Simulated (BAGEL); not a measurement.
# HF/3-21G (density fitting with qzvpp-jkfit) run of C4H4Cl− (SMILES Cl[CH-]C1=CC1)

What is the energy change on altering one bond length of C4H4Cl− at HF/3-21G (density fitting with qzvpp-jkfit)? 

Program for the calculation: BAGEL 1.2.2.

3 further runs of the same task are left out: 3 that didn't finish.

## 1. The structure to begin with

The species is C4H4Cl− (9 atoms), meant as a singlet with charge -1. SMILES: `Cl[CH-]C1=CC1`. Geometry: relaxed at GFN2-xTB. This is one conformer, not always the lowest.

Bond lengths: Cl1–C2 1.804 Å, C2–C3 1.333 Å, C3–C4 1.380 Å, C3–C5 1.490 Å, C4–C5 1.502 Å, C2–H6 1.078 Å, C4–H7 1.084 Å, C5–H8 1.103 Å, C5–H9 1.094 Å. Some angles: Cl1–C2–C3 120.9°, C2–C3–C4 154.1°, C2–C3–C5 142.9°, C4–C3–C5 63.0°, C3–C4–C5 62.1°, C3–C5–C4 54.9°, Cl1–C2–H6 109.5°, C3–C2–H6 126.4°, C3–C4–H7 128.3°, C5–C4–H7 126.0°.

## 2. The energy at HF/3-21G (density fitting with qzvpp-jkfit)

The input, input.json:

```json
{ "bagel" : [

{
  "title" : "molecule",
  "basis" : "3-21g",
  "df_basis" : "qzvpp-jkfit",
  "angstrom" : true,
  "geometry" : [
    { "atom" : "Cl", "xyz" : [      -1.372460,       2.261040,       0.690500 ] },
    { "atom" : "C", "xyz" : [       0.023310,       1.503950,      -0.165570 ] },
    { "atom" : "C", "xyz" : [       0.256950,       0.195300,      -0.071130 ] },
    { "atom" : "C", "xyz" : [       1.037810,      -0.937220,      -0.181160 ] },
    { "atom" : "C", "xyz" : [      -0.382610,      -1.104540,       0.276630 ] },
    { "atom" : "H", "xyz" : [       0.740700,       2.264250,      -0.427090 ] },
    { "atom" : "H", "xyz" : [       1.474370,      -1.367350,      -1.074830 ] },
    { "atom" : "H", "xyz" : [      -1.204810,      -1.454890,      -0.370580 ] },
    { "atom" : "H", "xyz" : [      -0.573270,      -1.360540,       1.323230 ] }
  ]
},

{
  "title" : "hf",
  "charge" : -1
},

{
  "title" : "print",
  "file" : "orbitals.molden",
  "orbitals" : true
}

]}
```

On the command line:

```sh
$ BAGEL_NUM_THREADS=1 BAGEL input.json > input.out
```

Standard output:

```text
* using 1 threads per process

  ===============================================================
  ===============================================================

  *** Geometry ***

  { "atom" : "Cl", "xyz" : [     -2.593574,      4.272746,      1.304856 ] },
  { "atom" : "C", "xyz" : [      0.044050,      2.842054,     -0.312882 ] },
  { "atom" : "C", "xyz" : [      0.485565,      0.369064,     -0.134416 ] },
  { "atom" : "C", "xyz" : [      1.961177,     -1.771089,     -0.342343 ] },
  { "atom" : "C", "xyz" : [     -0.723028,     -2.087278,      0.522755 ] },
  { "atom" : "H", "xyz" : [      1.399720,      4.278812,     -0.807083 ] },
  { "atom" : "H", "xyz" : [      2.786156,     -2.583917,     -2.031134 ] },
  { "atom" : "H", "xyz" : [     -2.276761,     -2.749344,     -0.700295 ] },
  { "atom" : "H", "xyz" : [     -1.083323,     -2.571048,      2.500542 ] },

  Number of auxiliary basis functions:      500

  Since a DF basis is specified, we compute 2- and 3-index integrals:
    o Being stored without compression. Storage requirement is 0.013 GB

  Number of basis functions:       57
  Number of electrons      :       45

    * METHOD: MOLECULE                             0.49

  *** RHF ***

  === Nuclear Repulsion ===
   183.6459940715

      * DIIS with orbital gradients will be used.

  === RHF iteration (3-21g) ===
      0       -609.97335233          0.01686486           0.10
      1       -610.05666473          0.00669878           0.09
      2       -610.07120810          0.00234812           0.09
      3       -610.07332370          0.00062109           0.10
      4       -610.07350831          0.00018296           0.09
      5       -610.07354412          0.00006615           0.11
      6       -610.07354762          0.00002994           0.09
      7       -610.07354823          0.00000817           0.08
      8       -610.07354831          0.00000346           0.10
      9       -610.07354832          0.00000184           0.10
     10       -610.07354832          0.00000081           0.11
     11       -610.07354832          0.00000024           0.11
     12       -610.07354832          0.00000009           0.10
     13       -610.07354832          0.00000004           0.09
     14       -610.07354832          0.00000002           0.08
     15       -610.07354832          0.00000000           0.11
    * SCF iteration converged.

    * Permanent dipole moment:
           (    0.641318,    -0.650625,     0.174342) a.u.

    * METHOD: HF                                   1.94

    * METHOD: PRINT                                0.01

  ===============================================================
```

Wall time 3 s (1 thread of Intel Xeon at 2.50GHz (Skylake/Cascade Lake), shared host).

## 3. The distorted shape

The input, job.json:

```json
{ "bagel": [

{
  "title": "molecule",
  "basis": "3-21g",
  "df_basis": "qzvpp-jkfit",
  "angstrom": true,
  "geometry": [
    { "atom": "Cl", "xyz": [      -1.315253,       2.337851,       0.376473 ] },
    { "atom": "C", "xyz": [       0.080517,       1.580761,      -0.479597 ] },
    { "atom": "C", "xyz": [       0.314157,       0.272111,      -0.385157 ] },
    { "atom": "C", "xyz": [       1.095017,      -0.860409,      -0.495187 ] },
    { "atom": "C", "xyz": [      -0.325403,      -1.027729,      -0.037397 ] },
    { "atom": "H", "xyz": [       0.797907,       2.341061,      -0.741117 ] },
    { "atom": "H", "xyz": [       1.531577,      -1.290539,      -1.388857 ] },
    { "atom": "H", "xyz": [      -1.147603,      -1.378079,      -0.684607 ] },
    { "atom": "H", "xyz": [      -0.573270,      -1.360540,       1.323230 ] }
  ]
},

{
  "title": "hf",
  "charge": -1
},

{
  "title": "print",
  "file": "orbitals.molden",
  "orbitals": true
}

]}
```

On the command line:

```sh
$ BAGEL_NUM_THREADS=1 BAGEL job.json > job.out
```

Standard output:

```text
* using 1 threads per process

  ===============================================================
  ===============================================================

  *** Geometry ***

  { "atom" : "Cl", "xyz" : [     -2.485468,      4.417898,      0.711431 ] },
  { "atom" : "C", "xyz" : [      0.152155,      2.987205,     -0.906307 ] },
  { "atom" : "C", "xyz" : [      0.593671,      0.514215,     -0.727841 ] },
  { "atom" : "C", "xyz" : [      2.069282,     -1.625937,     -0.935768 ] },
  { "atom" : "C", "xyz" : [     -0.614923,     -1.942126,     -0.070670 ] },
  { "atom" : "H", "xyz" : [      1.507826,      4.423964,     -1.400508 ] },
  { "atom" : "H", "xyz" : [      2.894261,     -2.438765,     -2.624559 ] },
  { "atom" : "H", "xyz" : [     -2.168655,     -2.604192,     -1.293720 ] },
  { "atom" : "H", "xyz" : [     -1.083323,     -2.571048,      2.500542 ] },

  Number of auxiliary basis functions:      500

  Since a DF basis is specified, we compute 2- and 3-index integrals:
    o Being stored without compression. Storage requirement is 0.013 GB

  Number of basis functions:       57
  Number of electrons      :       45

    * METHOD: MOLECULE                             0.53

  *** RHF ***

  === Nuclear Repulsion ===
   182.4685632278

      * DIIS with orbital gradients will be used.

  === RHF iteration (3-21g) ===
      0       -609.93341816          0.01670395           0.09
      1       -610.01694781          0.00678472           0.09
      2       -610.03199993          0.00240578           0.07
      3       -610.03420550          0.00061921           0.08
      4       -610.03438346          0.00017489           0.08
      5       -610.03441531          0.00006463           0.07
      6       -610.03441877          0.00002928           0.10
      7       -610.03441942          0.00000819           0.09
      8       -610.03441950          0.00000351           0.09
      9       -610.03441951          0.00000185           0.09
     10       -610.03441952          0.00000082           0.08
     11       -610.03441952          0.00000026           0.08
     12       -610.03441952          0.00000009           0.07
     13       -610.03441952          0.00000004           0.09
     14       -610.03441952          0.00000002           0.09
     15       -610.03441952          0.00000001           0.10
    * SCF iteration converged.

    * Permanent dipole moment:
           (    0.539498,    -0.776767,     0.456626) a.u.

    * METHOD: HF                                   1.64

    * METHOD: PRINT                                0.01

  ===============================================================
```

Wall time 2.7 s (1 thread of Intel Xeon at 2.50GHz (Skylake/Cascade Lake), shared host).

## 4. Results

At HF/3-21G (density fitting with qzvpp-jkfit):

| quantity | value |
| --- | --- |
| first shape: total energy | -610.07355 Eh |
| first shape: HOMO energy | -1.37 eV |
| first shape: LUMO energy | 10.29 eV |
| first shape: HOMO–LUMO gap (to an unbound level, set by the basis) | 11.66 eV |
| distorted shape: total energy | -610.03442 Eh |
| distorted shape: HOMO energy | -1.51 eV |
| distorted shape: LUMO energy | 10.11 eV |
| distorted shape: HOMO–LUMO gap (to an unbound level, set by the basis) | 11.62 eV |
| energy change with the C5–H9 bond stretched from 1.094 to 1.423 Å | 1.065 eV |

With the C5–H9 bond stretched from 1.094 to 1.423 Å the energy rises by 1.06 eV (103 kJ/mol). The first shape isn't relaxed at this level, so the change isn't measured from a minimum.
